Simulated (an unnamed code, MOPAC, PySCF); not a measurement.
Breaking a bond: ClNa, singlet.

UKS-B3LYP/6-31G* = unrestricted B3LYP/6-31G*, spherical d (PySCF); PM3, restricted, heats of formation (MOPAC); PM7, restricted, heats of formation (MOPAC); FCI = full CI/cc-pVDZ, frozen core in the unnamed code.

Energies relative to the lowest point of each curve between 2.09 and 3.01 Å, where full CI is lowest, in mEh; the last columns give the difference from FCI:

```
R / Å  UKS-B3LYP/6-31G*    PM3    PM7    FCI  UKS-B3LYP/6-31G* − FCI  PM3 − FCI  PM7 − FCI
-----  ----------------  -----  -----  -----  ----------------------  ---------  ---------
1.92               47.0   19.0  100.8   54.6                    -7.6      -35.6       46.2
2.09               14.1    6.0   33.1   17.6                    -3.5      -11.6       15.5
2.24                2.4    0.8    7.3    3.8                    -1.4       -3.0        3.5
2.33                0.0    0.0    1.3    0.6                    -0.6       -0.6        0.6
2.43                0.1    0.8    0.0    0.0                     0.1        0.8        0.0
2.56                3.1    4.1    3.9    2.2                     0.8        1.8        1.7
2.62                5.2    6.3    7.1    4.1                     1.1        2.2        3.0
2.69                8.1    9.3   11.4    6.7                     1.4        2.5        4.7
2.78               12.3   13.6   17.7   10.7                     1.6        3.0        7.0
2.90               18.4   20.2   26.6   16.6                     1.8        3.6       10.0
3.01               24.2   26.6   34.7   22.4                     1.8        4.2       12.3
3.18               33.3   36.8   46.6   31.8                     1.5        5.0       14.7
3.39               44.2   49.2   59.4   43.4                     0.7        5.7       16.0
3.59               53.8   60.1   69.8   54.1                    -0.4        6.0       15.6
3.92               67.8   75.6   83.4   70.4                    -2.6        5.1       12.9
4.30               80.9   89.5   95.3   86.8                    -5.9        2.7        8.5
4.72               91.1  101.0  105.8  102.0                   -10.9       -1.0        3.8
5.30              100.1  112.7  117.3  118.3                   -18.2       -5.6       -1.0
5.92              106.1  122.1  127.3  130.5                   -24.5       -8.4       -3.2
6.65              110.5  130.9  136.9  136.3                   -25.8       -5.5        0.5
7.72              114.4  140.9  147.9  137.0                   -22.7        3.9       10.8
9.11              117.1  150.7  158.3  137.1                   -20.0       13.6       21.2
```

UKS-B3LYP/6-31G* is furthest from FCI at 6.65 (-25.8 mEh, below); its mean absolute difference over the points is 7.0 mEh.

PM3 is furthest from FCI at 1.92 (-35.6 mEh, below); its mean absolute difference over the points is 6.0 mEh.

PM7 is furthest from FCI at 1.92 (46.2 mEh, above); its mean absolute difference over the points is 9.7 mEh.

The unrestricted determinant behind UKS-B3LYP/6-31G* is spin-contaminated at 4.30 to 9.11 Å (<S²> up to 0.6, against 0.00 for a pure singlet). The restricted form behind PM3, PM7 keeps the bonding electrons paired and can't separate into open-shell fragments.
